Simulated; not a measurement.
A run for the program: U-CCSD(T)/cc-pV(T+d)Z on PH3 (SMILES P), a point of a bond scan (R = 2.128 Å). Files ending in .json are basis or fitting sets from the Basis Set Exchange.

Input:
```yaml
crystal:
  periodic: [false, false, false]
  atoms:
    - {symbol: P, position_ang: [-0.00103210, 0.00010287, 0.12823017]}
    - {symbol: H, position_ang: [-0.72085357, 1.63176708, -1.03301958]}
    - {symbol: H, position_ang: [1.19074613, -0.12373938, -0.63150938]}
    - {symbol: H, position_ang: [-0.69435148, -0.96568273, -0.64600679]}
basis:
  gaussian:
    orbitals: cc-pV_T+d_Z.json
correlation: {method: ccsd_t, electrons: outside_noble_gas}
scf: {omitted_lower_state_checks: [cluster_reference]}
magnetization: {spin_polarized: true, initial_magnetization: 0}
```

Problem. Give the final energy of this run.

Solution. -342.6226 hartree (reference determinant -342.4123, T1 diagnostic 0.087). Its determinant has ⟨S²⟩ = 0.47, a mixture of spin states.

Problem. How many basis functions does it have, and what does it roughly cost on one machine?

Solution. 81 functions; around 6 core-seconds (rough).
